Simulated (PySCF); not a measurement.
Gas-phase reaction: CH₂Cl₂ + C = t-C₂H₂Cl₂

Computed with PySCF and rigid-rotor harmonic-oscillator thermochemistry at 1 bar. † marks an energy on the PBE0/def2-TZVP geometry and frequencies; other levels use their own. MP2 freezes the core. Open shells (unrestricted): C (multiplicity 3); the rest are closed-shell singlets. Spin-orbit splitting is ignored; it lowers the true energy and changes the entropy of C. MP2 isn't extrapolated to the basis-set limit.

```csv
level,"ΔH°(298 K), kJ"
MP2/def2-TZVPP†,-629
PBE0/def2-TZVP,___
r2SCAN/def2-TZVP†,-629
LDA/def2-TZVP†,___
ωB97M-V/def2-TZVP†,___
ωB97X-V/def2-TZVP†,-616
```

Some entries are withheld; supply them.


- PBE0/def2-TZVP, ΔH°(298 K), kJ: -636
- LDA/def2-TZVP†, ΔH°(298 K), kJ: -747
- ωB97M-V/def2-TZVP†, ΔH°(298 K), kJ: -621
